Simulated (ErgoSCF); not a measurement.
**AlHO2 (SMILES [O]=[Al][OH]) at 6 levels**

We compute a comparison of 6 runs (HF/STO-3G, HF/3-21G, B3LYP/6-31G*, BP86/6-31G**, PBE0/def2-SVP, PBE/6-31+G*) of AlHO2. 

Program for the calculation: ErgoSCF 3.8.

2 further runs of the same task are left out: 1 that didn't finish, 1 set aside as unsound or not needed.

**1. The system as given**

AlHO2 has 4 atoms, charge 0, and is taken as a singlet. As SMILES, `[O]=[Al][OH]`. The shape comes from GFN2-xTB, which is rough for such elements, and wasn't checked as a minimum.

Bond lengths: O1–Al2 1.572 Å, Al2–O3 1.628 Å, O3–H4 0.949 Å. Angles: O1–Al2–O3 180.0°, Al2–O3–H4 179.6°.

**2. A single-point energy at HF/STO-3G (run 1)**

File mol.xyz:

```xyz
4
AlHO2
O     -1.605830    -1.403740    -0.651200
Al    -0.474020    -0.415070    -0.191330
O      0.698750     0.609040     0.285100
H      1.381100     1.209770     0.557430
```

File input.ego:

```
set_nthreads(1)
molecule "mol.xyz"
tmpdir = "."
scf.output_mulliken_pop = 1
basis = "STO-3G"
scf.max_number_of_iterations = 120
scf.use_diagonalization = 1
run "HF"
```

The basis set STO-3G is read from a file made from the Basis Set Exchange's data (not shown).

Command:

```
$ ergo input.ego
```

Standard output:

```text
[...]
INSC SCF_general constructor, number of basis functions: 20
[...]
INSC Energy   1 =       -342.37125548389
[...]
INDE E_LUMO =          0.33714821125
[...]
INSC Energy  12 =       -387.18612850136  ( diff     -0.000000000017053 )
[...]
RESC CONVERGED after  12 iterations.
RESC FINAL ENERGY:       -387.18612850136
[...]
INSC SCF: dipole_moment_x [atomic units] =       1.00780968
INSC SCF: dipole_moment_y [atomic units] =       0.88387969
INSC SCF: dipole_moment_z [atomic units] =       0.40606635
[...]
```

Run time: 0.97 s. Hardware: 1 thread of Arm Neoverse V2, shared host; peak memory 0.26 GiB.

**3. A single-point energy at HF/3-21G (run 2)**

File run.inp:

```
set_nthreads(1)
molecule_inline
O   -3.03457890  -2.65268415  -1.23058965
Al  -0.89576798  -0.78436862  -0.36156130
O    1.32044613   1.15091880   0.53876092
H    2.60990075   2.28613397   1.05339003
EOF
scf.output_mulliken_pop = 1
spin_polarization = 0
scf.use_diagonalization = 1
tmpdir = "."
basis = "3-21G"
scf.max_number_of_iterations = 120
run "HF"
```

The basis set 3-21G is read from a file made from the Basis Set Exchange's data (not shown).

Command:

```
$ ergo run.inp
```

Standard output:

```text
[...]
INSC SCF_general constructor, number of basis functions: 33
[...]
INSC Energy   1 =       -252.43628671156
[...]
INDE E_LUMO =          0.05379353293
[...]
INSC Energy  18 =       -390.06233459775  ( diff     -0.000000000001137 )
[...]
RESC CONVERGED after  18 iterations.
RESC FINAL ENERGY:       -390.06233459775
[...]
INSC SCF: dipole_moment_x [atomic units] =       1.63597895
INSC SCF: dipole_moment_y [atomic units] =       1.43399129
INSC SCF: dipole_moment_z [atomic units] =       0.65990621
[...]
```

It took 1.4 s on 1 thread of Arm Neoverse V2, shared host; peak memory 0.26 GiB.

Runs 3 to 5 aren't shown in full; the table further down has their settings and results.

**4. The energy at PBE/6-31+G(d) (spherical functions) (run 6)**

mol.xyz is that of step 2.

File job.ego:

```
# AlHO2, PBE
set_nthreads(1)
XC.sparse_mode = 0
tmpdir = "."
scf.output_mulliken_pop = 1
XC.angint = 41
scf.use_diagonalization = 1
basis = "6-31+G*"
scf.max_number_of_iterations = 120
XC.radint = 1e-11
molecule "mol.xyz"
run "PBE"
```

The basis set 6-31+G* is read from a file made from the Basis Set Exchange's data (not shown).

Command:

```
$ ergo < job.ego
```

Standard output:

```text
[...]
INDF Weighted mixed functional:
[...]
INSC Energy   1 =       -176.22898055474
[...]
INDE E_LUMO =         -0.11436372180
[...]
INSC Energy  40 =       -393.20115894062  ( diff      0.000000000001478 )
[...]
RESC CONVERGED after  40 iterations.
RESC FINAL ENERGY:       -393.20115894062
[...]
INSC SCF: dipole_moment_x [atomic units] =       1.56855898
INSC SCF: dipole_moment_y [atomic units] =       1.37373032
INSC SCF: dipole_moment_z [atomic units] =       0.63382552
[...]
```

Run time: 17 s. Hardware: 1 thread of Arm Neoverse V2, shared host; peak memory 0.26 GiB.

**5. All runs side by side**

```
run                               level  integration grid  radint  energy (Eh)  dipole moment (D)  wall time
  1                           HF/STO-3G                 –       –  -387.186129               3.56     0.97 s
  2                            HF/3-21G                 –       –  -390.062335               5.78      1.4 s
  3  B3LYP/6-31G* (spherical functions)             Turbo   1e-11  -393.489260               5.38       17 s
  4  BP86/6-31G** (spherical functions)             Turbo   1e-11  -393.497387               5.10      9.9 s
  5                       PBE0/def2-SVP             Turbo   1e-11  -393.026879               5.51       15 s
  6   PBE/6-31+G* (spherical functions)             Turbo   1e-11  -393.201159               5.54       17 s
```

**6. Outcome**

```
            quantity          value
 run 6: total energy  -393.20116 Eh
run 6: dipole moment         5.54 D
```

**Reading.** The dipole moment (its size) runs from 3.56 D (HF/STO-3G) to 5.78 D (HF/3-21G). Totals of different functionals can't be ranked against each other. In run 1 the basis is minimal, so the values are rough. All runs together took 62 s, the longest 17 s.
